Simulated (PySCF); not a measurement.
C₄H₅N.
SMILES with atom numbers: `[N:1]#[C:2][CH:3]1[CH2:4][CH2:5]1` (hydrogens: H6 on C3; H7, H8 on C4; H9, H10 on C5)

The same species was optimised twice, with GFN2-xTB and with PBE0-D3(BJ)/def2-SVP (PySCF), and the same property calculations (PySCF, gas phase) were run on both structures.

| coordinate | GFN2-xTB | PBE0-D3(BJ)/def2-SVP | change |
| --- | --- | --- | --- |
| C2–C3 (Å) | 1.420 | 1.438 | +0.018 |
| N1≡C2 (Å) | 1.145 | 1.159 | +0.014 |
| C4–H8 (Å) | 1.079 | 1.092 | +0.013 |
| C5–H10 (Å) | 1.079 | 1.092 | +0.013 |
| C4–H7 (Å) | 1.080 | 1.092 | +0.012 |
| C5–H9 (Å) | 1.080 | 1.092 | +0.012 |
| C3–H6 (Å) | 1.084 | 1.094 | +0.010 |
| C3–C5 (Å) | 1.510 | 1.512 | +0.002 |
| C3–C4 (Å) | 1.510 | 1.511 | +0.001 |
| C4–C5 (Å) | 1.490 | 1.489 | -0.001 |
| C2–C3–C4 (°) | 118.6 | 119.8 | +1.2 |
| C5–C3–H6 (°) | 118.3 | 117.2 | -1.1 |
| C4–C3–H6 (°) | 118.3 | 117.3 | -1.0 |
| C2–C3–C5 (°) | 118.6 | 119.5 | +0.9 |
| C3–C4–H8 (°) | 117.3 | 116.4 | -0.9 |
| H9–C5–H10 (°) | 114.0 | 114.9 | +0.9 |
| C3–C5–H9 (°) | 117.6 | 116.9 | -0.7 |
| H7–C4–H8 (°) | 114.0 | 114.7 | +0.7 |

Rotational constants: A = 16007, B = 3526, C = 3341 MHz (GFN2-xTB) against A = 16054, B = 3440, C = 3260 MHz (PBE0-D3(BJ)/def2-SVP). Point groups within 0.08 Å: Cs and Cs.

On the GFN2-xTB structure: HOMO (eV) -8.60 [PBE0/pcSseg-1]; LUMO (eV) 0.55 [PBE0/pcSseg-1]; dipole (D) 4.29 [PBE0/pcSseg-1]; GIAO shielding of N1 (ppm) -22.7 [PBE0/pcSseg-1]; GIAO shielding of C2 (ppm) 60.2 [PBE0/pcSseg-1]; GIAO shielding of C3 (ppm) 189.7 [PBE0/pcSseg-1]; GIAO shielding of C4/C5 (mean) (ppm) 176.9 [PBE0/pcSseg-1].

Problem. What do these properties become on the PBE0-D3(BJ)/def2-SVP structure?

Solution. 
```json
{"property": "HOMO (eV)", "level": "PBE0/pcSseg-1", "on GFN2-xTB": "-8.60", "on PBE0-D3(BJ)/def2-SVP": "-8.57", "change": "+0.03"}
{"property": "LUMO (eV)", "level": "PBE0/pcSseg-1", "on GFN2-xTB": "0.55", "on PBE0-D3(BJ)/def2-SVP": "0.44", "change": "-0.11"}
{"property": "dipole (D)", "level": "PBE0/pcSseg-1", "on GFN2-xTB": "4.29", "on PBE0-D3(BJ)/def2-SVP": "4.31", "change": "+0.02"}
{"property": "energy, GFN2-xTB geometry as zero (kcal/mol)", "level": "PBE0/pcSseg-1", "on GFN2-xTB": "0.0", "on PBE0-D3(BJ)/def2-SVP": "-0.3", "change": "-0.3"}
{"property": "GIAO shielding of N1 (ppm)", "level": "PBE0/pcSseg-1", "on GFN2-xTB": "-22.7", "on PBE0-D3(BJ)/def2-SVP": "-30.3", "change": "-7.6"}
{"property": "GIAO shielding of C2 (ppm)", "level": "PBE0/pcSseg-1", "on GFN2-xTB": "60.2", "on PBE0-D3(BJ)/def2-SVP": "57.7", "change": "-2.5"}
{"property": "GIAO shielding of C3 (ppm)", "level": "PBE0/pcSseg-1", "on GFN2-xTB": "189.7", "on PBE0-D3(BJ)/def2-SVP": "186.6", "change": "-3.1"}
{"property": "GIAO shielding of C4/C5 (mean) (ppm)", "level": "PBE0/pcSseg-1", "on GFN2-xTB": "176.9", "on PBE0-D3(BJ)/def2-SVP": "175.2", "change": "-1.7"}
```

The heavy atoms differ by 0.021 Å rms after alignment (one structure mirrored). Among all bonds C2–C3 changes most (+0.018 Å). Changes are differences of the printed values. Neither structure is proved a minimum here.

Wall times with 10 atoms in the input: PBE0/pcSseg-1 NMR shielding (2 runs), 6.5 to 6.9 s each; PBE0-D3(BJ)/def2-SVP geometry optimisation, 12 s. They ran on one thread (processor not recorded). Each time covers all that its run computed.
